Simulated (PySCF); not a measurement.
C$_{3}$H$_{6}$Cl (SMILES [CH2-]CCCl), charge -1, singlet, at the geometry of the source list (in this run its highest filled SCF level lies above zero, so its values depend strongly on the basis, on diffuse functions most of all). Base run: B3LYP/pcseg-1 (PySCF).

The PySCF input:
```python
from pyscf import gto, scf, dft

mol = gto.M(
    atom='''
C     0.049790   -0.684144    0.000000
C     1.522748   -0.286968    0.000000
C    -0.842839    0.541121    0.000000
H    -0.179108   -1.293917    0.879201
H    -0.179108   -1.293917   -0.879201
Cl   -2.575649    0.097943    0.000000
H     1.772043    0.305904   -0.884730
H     1.772043    0.305904    0.884730
H    -0.669958    1.154036    0.886460
H    -0.669958    1.154036   -0.886460
''',
    basis='pcseg-1',
    charge=-1,
    spin=0,
    verbose=4,
)

mf = dft.RKS(mol)
mf.xc = 'b3lyp'
mf.kernel()
mf.analyze()
```

Variants of this job, named by their change:

```tsv
change	ΔE vs base (mEh)	fitting functions
base	0.000	-
auxbasis = even-tempered beta=2.0	-0.052	688
auxbasis = def2-universal-jkfit	-0.063	461
exchange = seminumerical (SGX) (with mf = sgx.sgx_fit(mf, auxbasis='def2-universal-jfit'); with mf.with_df.dfj = True)	-0.285	264
auxbasis = def2-universal-jfit	412.4	264
auxbasis = def2-svp-ri	-621.8	290
auxbasis = even-tempered beta=1.6	-0.008	1026
auxbasis = def2-tzvp-ri	-24.456	431
only_dfj = on; auxbasis = def2-universal-jfit	-0.292	264
auxbasis = cc-pvdz-jkfit	-0.159	460
```

A fitting set is made for a task (jfit for Coulomb, jkfit for Coulomb and exchange, ri for correlation) and for a family of orbital bases.
